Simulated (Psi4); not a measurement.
Pair of molecules, SMILES N with SMILES N (the first has 4 atoms); geometry from B3LYP-D3(BJ)/def2-TZVP.
(charge 0, multiplicity 1):
```xyz
8

N     -0.2029    -0.0362     0.2507
H      0.0198     0.1317     1.2308
H      0.6132    -0.4550    -0.1813
H     -0.3397     0.8660    -0.1911
N     -0.0804     0.0749     3.4659
H     -0.9030    -0.5153     3.4090
H      0.6192    -0.4267     4.0009
H     -0.3335     0.9020     3.9942
```

Computed with SAPT0/jun-cc-pV(D+d)Z in Psi4.

Problem. Which attractive term is largest, and how does the interaction split up?

Solution. electrostatics -5.96, exchange 5.71, induction -1.44, dispersion -1.26, total -2.95 kcal/mol; the largest attraction is electrostatics.
